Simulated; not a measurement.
# One shape, several levels: CH4N (methyl amino radical)

Wanted: a comparison of 6 runs (UHF/STO-3G, UHF/3-21G, UB3LYP/6-31G*, UCAM-B3LYP/6-31+G*, CASCI(11,8)/def2-SVPD) of CH4N (methyl amino radical). 

The calculation is run with an electronic-structure code.

**1. The structure to begin with**

CH4N has 6 atoms, charge 0, and is taken as a doublet. As SMILES, `C[NH]`. The coordinates come from a PBE0-D4/def2-TZVP relaxation.

Bond lengths: C1–N2 1.430 Å, C1–H3 1.101 Å, C1–H4 1.091 Å, C1–H5 1.101 Å, N2–H6 1.025 Å. Angles: C1–N2–H6 106.9°, N2–C1–H3 111.4°, N2–C1–H4 110.8°, N2–C1–H5 111.7°, H3–C1–H4 108.5°, H3–C1–H5 105.6°, H4–C1–H5 108.6°.

**2. Energy and gradient at UHF/STO-3G (run 1)**

The input, job.yaml:

```yaml
crystal:
  periodic: [false, false, false]
  atoms:
    - {symbol: C, position_ang: [-0.068100, -0.273300, -0.237300]}
    - {symbol: "N", position_ang: [-0.284200, 0.423100, 0.992400]}
    - {symbol: H, position_ang: [-0.267300, 0.373500, -1.106000]}
    - {symbol: H, position_ang: [-0.712900, -1.151300, -0.303700]}
    - {symbol: H, position_ang: [0.978900, -0.597100, -0.342200]}
    - {symbol: H, position_ang: [0.353600, 1.225100, 0.996700]}
basis:
  gaussian: {orbitals: STO-3G}
magnetization: {spin_polarized: true, initial_magnetization: 1}
hamiltonian: {xc: hf}
accuracy: high
output: {forces: true, orbitals: {seedname: orbitals}}
```

Started as:

```
$ dft run job.yaml --threads 1 --pin off --max-ram 2610MiB --events-out events.jsonl --progress --plain --runs-dir runs
```

Log:

```text
Warning: RAYON_NUM_THREADS=1 ignored (pool sized by the plan → 1); use --threads N
Functional definition: HF
  name "HF"
  exchange = exact_x
  correlation = 0
231 factors; integrals over basis functions are off by at most 1.1e-8 eV
mean field evaluation 1: about -2540.8881 eV, gradient 1.1e1 eV
mean field evaluation 2: about -2540.9853 eV, gradient 1.1e1 eV
mean field evaluation 4: about -2542.0922 eV, gradient 1.1e0 eV
mean field evaluation 8: about -2542.1106 eV, gradient 1.7e-2 eV
mean field -2542.11056226 eV, -93.4208400586 hartree, gradient 1.1e-8 eV, S^2 0.758388; 0 other end points of the search recorded, 0 dependent functions left out
the calculation of the forces begins
reference -2542.11056226 eV, -93.4208400586 hartree; 9, 8 occupied and 5, 6 virtual orbitals, 231 factors
Total energy: -2542.11056226 eV, -93.4208400586 hartree
Atom 0 at    -0.068100    -0.273300    -0.237300 Å, force     1.010552    -1.087631    -3.061373 eV/Å
Atom 1 at    -0.284200     0.423100     0.992400 Å, force    -1.738458     0.012440     2.803627 eV/Å
Atom 2 at    -0.267300     0.373500    -1.106000 Å, force    -0.091431    -0.232250     0.308507 eV/Å
Atom 3 at    -0.712900    -1.151300    -0.303700 Å, force     0.064152     0.101542     0.037744 eV/Å
Atom 4 at     0.978900    -0.597100    -0.342200 Å, force    -0.366934    -0.020082     0.143209 eV/Å
Atom 5 at     0.353600     1.225100     0.996700 Å, force     1.122119     1.225981    -0.231714 eV/Å
Dipole moment:     0.235960     0.079623    -0.275313 e Å
```

Run time: 0.14 s. Hardware: 1 thread of Arm Neoverse V2, shared host.

**3. Energy and gradient at UHF/3-21G (run 2)**

The input, molecule.yaml:

```yaml
crystal:
  periodic: [false, false, false]
  atoms:
    - {symbol: C, position_ang: [-0.068100, -0.273300, -0.237300]}
    - {symbol: N, position_ang: [-0.284200, 0.423100, 0.992400]}
    - {symbol: H, position_ang: [-0.267300, 0.373500, -1.106000]}
    - {symbol: H, position_ang: [-0.712900, -1.151300, -0.303700]}
    - {symbol: H, position_ang: [0.978900, -0.597100, -0.342200]}
    - {symbol: H, position_ang: [0.353600, 1.225100, 0.996700]}
basis:
  gaussian: {orbitals: 3-21G.json}
magnetization: {spin_polarized: true, initial_magnetization: 1}
hamiltonian: {xc: hf}
accuracy: high
output: {forces: true, orbitals: {seedname: orbitals}}
```

The basis set 3-21G is read from a file made from the Basis Set Exchange's data (not shown).

Started as:

```
$ dft run molecule.yaml --threads 1 --pin off --max-ram 2610MiB --events-out events.jsonl --progress --plain --runs-dir runs
```

Log:

```text
Warning: RAYON_NUM_THREADS=1 ignored (pool sized by the plan → 1); use --threads N
[... 4 set-up lines as earlier in the session ...]
591 factors; integrals over basis functions are off by at most 4.2e-9 eV
mean field evaluation 1: about -2557.9958 eV, gradient 1.3e1 eV
mean field evaluation 2: about -2558.1556 eV, gradient 1.3e1 eV
mean field evaluation 4: about -2559.4567 eV, gradient 1.8e0 eV
mean field evaluation 8: about -2559.4991 eV, gradient 2.0e-1 eV
mean field evaluation 16: about -2559.4998 eV, gradient 2.8e-8 eV
mean field -2559.49983027 eV, -94.0598838711 hartree, gradient 6.9e-8 eV, S^2 0.758886; 0 other end points of the search recorded, 0 dependent functions left out
the calculation of the forces begins
reference -2559.49983027 eV, -94.0598838711 hartree; 9, 8 occupied and 17, 18 virtual orbitals, 591 factors
Total energy: -2559.49983027 eV, -94.0598838711 hartree
Atom 0 at    -0.068100    -0.273300    -0.237300 Å, force     0.316689    -1.059298    -1.887345 eV/Å
Atom 1 at    -0.284200     0.423100     0.992400 Å, force    -0.041804     0.900816     1.225943 eV/Å
Atom 2 at    -0.267300     0.373500    -1.106000 Å, force    -0.022364    -0.255472     0.299669 eV/Å
Atom 3 at    -0.712900    -1.151300    -0.303700 Å, force     0.248502     0.334703     0.028501 eV/Å
Atom 4 at     0.978900    -0.597100    -0.342200 Å, force    -0.384845     0.023894     0.081562 eV/Å
Atom 5 at     0.353600     1.225100     0.996700 Å, force    -0.116179     0.055356     0.251670 eV/Å
Dipole moment:     0.291822     0.085945    -0.356695 e Å
```

Run time: 0.24 s. Hardware: 1 thread of Arm Neoverse V2, shared host.

Run 3 isn't shown in full; the table further down has it.

**4. Energy and gradient at UB3LYP/6-31G(d) (Cartesian functions) (run 4)**

The input, job.yaml:

```yaml
basis:
  gaussian: {orbitals: "6-31G*"}
crystal:
  periodic: [false, false, false]
  atoms:
    - symbol: C
      position_ang: [-0.068100, -0.273300, -0.237300]
    - symbol: N
      position_ang: [-0.284200, 0.423100, 0.992400]
    - symbol: H
      position_ang: [-0.267300, 0.373500, -1.106000]
    - symbol: H
      position_ang: [-0.712900, -1.151300, -0.303700]
    - symbol: H
      position_ang: [0.978900, -0.597100, -0.342200]
    - symbol: H
      position_ang: [0.353600, 1.225100, 0.996700]
magnetization: {spin_polarized: true, initial_magnetization: 1}
hamiltonian: {xc: {name: B3LYP}}
accuracy: high
output: {forces: true, orbitals: {seedname: orbitals}}
```

Started as:

```
$ dft run job.yaml --threads 1 --pin off --max-ram 2610MiB --events-out events.jsonl --progress --plain --runs-dir runs
```

Log:

```text
Warning: RAYON_NUM_THREADS=1 ignored (pool sized by the plan → 1); use --threads N
Functional definition: B3LYP
  name "B3LYP"
  parameter a0 = 0.2
  parameter ax = 0.72
  parameter ac = 0.81
  exchange = (1 - a0 - ax)*slater_x + ax*b88_x + a0*exact_x
  correlation = (1 - ac)*vwn_rpa_c + ac*lyp_c
850 factors; integrals over basis functions are off by at most 2.9e-9 eV
mean field evaluation 1: about -2586.7221 eV, gradient 2.7e1 eV
mean field evaluation 2: about -2585.7218 eV, gradient 3.1e1 eV
mean field evaluation 4: about -2590.1801 eV, gradient 1.2e0 eV
mean field evaluation 8: about -2590.2697 eV, gradient 1.6e-2 eV
mean field evaluation 16: about -2590.2697 eV, gradient 9.3e-6 eV
mean field -2590.26972119 eV, -95.1906565059 hartree, gradient 9.2e-8 eV, S^2 0.753250; 0 other end points of the search recorded, 0 dependent functions left out
the calculation of the forces begins
reference -2590.26974568 eV, -95.1906574057 hartree; 9, 8 occupied and 29, 30 virtual orbitals, 850 factors
Total energy: -2590.26974568 eV, -95.1906574057 hartree
Atom 0 at    -0.068100    -0.273300    -0.237300 Å, force     0.086680    -0.054126    -0.219097 eV/Å
Atom 1 at    -0.284200     0.423100     0.992400 Å, force    -0.297515    -0.035712     0.436967 eV/Å
Atom 2 at    -0.267300     0.373500    -1.106000 Å, force    -0.029574     0.046820    -0.131803 eV/Å
Atom 3 at    -0.712900    -1.151300    -0.303700 Å, force    -0.066117    -0.093913    -0.010111 eV/Å
Atom 4 at     0.978900    -0.597100    -0.342200 Å, force     0.120011    -0.070914    -0.039211 eV/Å
Atom 5 at     0.353600     1.225100     0.996700 Å, force     0.186515     0.207846    -0.036745 eV/Å
Dipole moment:     0.257868     0.073404    -0.318932 e Å
```

Wall time 3.6 s (1 thread of Arm Neoverse V2, shared host).

Run 5 isn't shown in full; the table further down has it.

**5. Energy and forces at CASCI(11,8)/def2-SVPD (density fitting with cc-pVTZ-jkfit, def2-SVP-rifit for correlation) (run 6)**

The input, job.yaml:

```yaml
crystal:
  periodic: [false, false, false]
  atoms:
    - {symbol: C, position_ang: [-0.068100, -0.273300, -0.237300]}
    - {symbol: "N", position_ang: [-0.284200, 0.423100, 0.992400]}
    - {symbol: H, position_ang: [-0.267300, 0.373500, -1.106000]}
    - {symbol: H, position_ang: [-0.712900, -1.151300, -0.303700]}
    - {symbol: H, position_ang: [0.978900, -0.597100, -0.342200]}
    - {symbol: H, position_ang: [0.353600, 1.225100, 0.996700]}
basis:
  gaussian:
    orbitals: def2-SVPD
    fitting: {mean_field: cc-pVTZ-jkfit, correlation: def2-SVP-rifit.json}
scf:
  lower_state_search: light
magnetization:
  spin_polarized: false
  initial_magnetization: 1
output: {forces: true, orbitals: {seedname: orbitals}}
correlation:
  active_space: {window: {electrons: 11, orbitals: 8}, fixed_orbitals: true, states: [{multiplicity: 2, weights: [1]}]}
  frozen_orbitals: {C: 1, H: 0, "N": 1}
accuracy: high
```

Started as:

```
$ dft run job.yaml --threads 1 --pin off --max-ram 2610MiB --events-out events.jsonl --progress --plain --runs-dir runs
```

Log:

```text
Warning: RAYON_NUM_THREADS=1 ignored (pool sized by the plan → 1); use --threads N
[... 4 set-up lines as earlier in the session ...]
278 factors; integrals over basis functions are off by at most 1.2e-1 eV
mean field evaluation 1: about -2570.3916 eV, gradient 2.0e1 eV
mean field evaluation 2: about -2571.7882 eV, gradient 1.0e1 eV
mean field evaluation 4: about -2572.1323 eV, gradient 6.1e-1 eV
mean field -2572.13436001 eV, -94.5241942751 hartree, gradient 1.8e-8 eV, S^2 0.750000; 0 other end points of the search recorded, 0 dependent functions left out
reference -2572.13436001 eV, -94.5241942751 hartree; 9, 8 occupied and 63, 64 virtual orbitals, 278 factors
state -2572.15718077 eV, -94.5250329225 hartree
the calculation of the forces begins
mean field evaluation 8: about -2572.1344 eV, gradient 1.8e-8 eV
Total energy: -2572.15718077 eV, -94.5250329225 hartree
Atom 0 at    -0.068100    -0.273300    -0.237300 Å, force     0.128897    -0.250075    -0.566660 eV/Å
Atom 1 at    -0.284200     0.423100     0.992400 Å, force     0.451929     0.615919     0.079347 eV/Å
Atom 2 at    -0.267300     0.373500    -1.106000 Å, force    -0.064799    -0.080605     0.199979 eV/Å
Atom 3 at    -0.712900    -1.151300    -0.303700 Å, force     0.059134     0.073328     0.003935 eV/Å
Atom 4 at     0.978900    -0.597100    -0.342200 Å, force    -0.182181     0.010511     0.131593 eV/Å
Atom 5 at     0.353600     1.225100     0.996700 Å, force    -0.392981    -0.369079     0.151804 eV/Å
Dipole moment:     0.252764     0.073796    -0.309356 e Å
```

Run time: 0.57 s. Hardware: 1 thread of Arm Neoverse V2, shared host.

**6. The series**

```
run                                                                                       level  Cartesian functions  lower state search  fitting correlation  energy (Eh)  dipole moment (D)  HOMO energy (eV)  LUMO energy (eV)  wall time
  1                                                                                  UHF/STO-3G                   no             default                    –   -93.420840               1.78             -9.24              8.51     0.14 s
  2                                                                                   UHF/3-21G                   no             default                    –   -94.059884               2.25            -10.75              4.54     0.24 s
  3                                                         UB3LYP/6-31G* (spherical functions)                   no             default                    –   -95.188392               1.99             -7.07             -2.15      3.6 s
  4                                                         UB3LYP/6-31G* (Cartesian functions)                  yes             default                    –   -95.190657               2.00             -7.09             -2.16      3.6 s
  5                                                    UCAM-B3LYP/6-31+G* (spherical functions)                   no             default                    –   -95.140141               2.30             -9.14             -1.08      5.4 s
  6  CASCI(11,8)/def2-SVPD (density fitting with cc-pVTZ-jkfit, def2-SVP-rifit for correlation)                   no               light       def2-SVP-rifit   -94.525033               1.95                 –                 –     0.57 s
```

**7. Outcome**

```
                                 quantity         value
                      run 6: total energy  -94.52503 Eh
run 6: dipole moment (correlated density)        1.95 D
          run 6: largest force on an atom    0.768 eV/Å
```

What this shows: The dipole moment runs from 1.78 D (UHF/STO-3G) to 2.30 D (UCAM-B3LYP/6-31+G*). The two ends differ in method and basis. Totals of different functionals can't be ranked against each other. In run 1 the basis is minimal, so dipoles, gaps and forces are rough. All runs together took 14 s, the longest 5.4 s.
